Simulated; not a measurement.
Compare A (`C1COCCO1`) with its isomer B (`CCC(=O)OC`).

Computed with an electronic-structure code on PBE0-D4/def2-TZVP structures; ΔE is electronic, products minus reactants. CCSD(T)/CBS is the MP2 limit (def2-TZVPP, def2-QZVPP) plus CCSD(T) − MP2 in def2-TZVPP, frozen cores. Functionals use def2-TZVPP. B3LYP here is the variant with VWN-RPA as its local correlation; programs differ in this. One conformer a species, not always the lowest.

Problem. Which is lower in electronic energy at CCSD(T)/CBS, and by how much? (Estimate.)

Solution. The calculation gave: B, by 25.8 kcal/mol.

Problem. Give E(B) − E(A) in kcal/mol with CCSD/def2-TZVPP, B3LYP-D4, PBE-D4, ωB97M-V, r2SCAN-D4, B3LYP, B2PLYP. (An estimate is asked.)

Solution. The calculation gave: CCSD/def2-TZVPP -25.8, B3LYP-D4 -28.6, PBE-D4 -27.7, ωB97M-V -26.5, r2SCAN-D4 -28.5, B3LYP -30.0, B2PLYP -29.3. None reverses the order clearly.

Largest T1 diagnostic: 0.013.

The D4 term adds +1.4 kcal/mol with B3LYP and +0.7 kcal/mol with PBE0; it sums over pairs of atoms, weighted by their polarisabilities, and B3LYP, whose exchange is more repulsive, gets the larger term. In def2-TZVPP, CCSD(T) changes the Hartree–Fock value by +3.5 kcal/mol (the triples alone add −0.6 kcal/mol) and MP2 changes it by +2.7 kcal/mol.

Wall times of runs on species here (14 atoms): PBE-D4/def2-TZVPP single point (2 runs), 4.7 to 6 s each on 2 threads, plus one NVIDIA H100 GPU for one of the runs; PBE0-D4/def2-TZVP vibrational analysis, 2.1 min on one NVIDIA H100 GPU, with 2 threads. The processor was AMD EPYC 7R13 (where recorded). Some hosts and some GPUs were shared, so the times are rough. The program was a development build.
